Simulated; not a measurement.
`C=C(N)OCF`. Total charge 0; spin multiplicity 1.

```xyz
12

C    -0.578    1.580   -0.569
C     0.167    0.596   -0.078
N     1.391    0.151   -0.555
O    -0.257   -0.122    1.016
C    -0.555   -1.454    0.791
F    -1.803   -1.575    0.232
H    -1.576    1.737   -0.190
H    -0.203    2.224   -1.352
H     2.087    0.034    0.169
H     1.743    0.688   -1.332
H     0.158   -1.917    0.103
H    -0.574   -1.942    1.766
```

List the harmonic frequencies (cm⁻¹, unscaled) at PBE0-D4/def2-TZVP. (Estimate.)

Computed: 46, 102, 290, 352, 444, 480, 560, 611, 750, 772, 819, 878, 971, 1060, 1126, 1154, 1193, 1304, 1345, 1422, 1452, 1515, 1630, 1756, 3070, 3142, 3193, 3293, 3558, 3671.

Is this a minimum?

Yes, all 30 modes are real.

Give the ideal-gas thermochemistry at 298.15 K and 1 bar (rigid rotor, harmonic oscillator; point group C1, symmetry number 1).

Zero-point energy 251.0 kJ/mol; H(298) − E = 270.6 kJ/mol; entropy 338.4 J/(mol·K), of which translation 165.1, rotation 111.4, vibration 61.8; G(298) − E = 169.7 kJ/mol. Modes under 100 cm⁻¹ are hindered rotations or soft bends, so the harmonic entropy is rough.

And at 400, 500, 600, 800 and 1000 K?


```json
{"T (K)": "400", "H − E (kJ/mol)": "282.4", "S (J/mol/K)": "372.2", "G − E (kJ/mol)": "133.5"}
{"T (K)": "500", "H − E (kJ/mol)": "296.3", "S (J/mol/K)": "403.2", "G − E (kJ/mol)": "94.7"}
{"T (K)": "600", "H − E (kJ/mol)": "312.2", "S (J/mol/K)": "432.1", "G − E (kJ/mol)": "52.9"}
{"T (K)": "800", "H − E (kJ/mol)": "348.3", "S (J/mol/K)": "483.9", "G − E (kJ/mol)": "-38.8"}
{"T (K)": "1000", "H − E (kJ/mol)": "388.9", "S (J/mol/K)": "529.1", "G − E (kJ/mol)": "-140.2"}
```

Rotational constants (cm⁻¹)?

0.2074, 0.0859, 0.07185.

Wall-clock times of runs on this molecule (12 atoms): PBE0-D4/def2-TZVP relaxation, 52 s; PBE0-D4/def2-TZVP vibrational analysis, 3 min. They ran on 4 threads of Arm Neoverse V2. The hosts were shared, so the times are rough. The program was a development build.
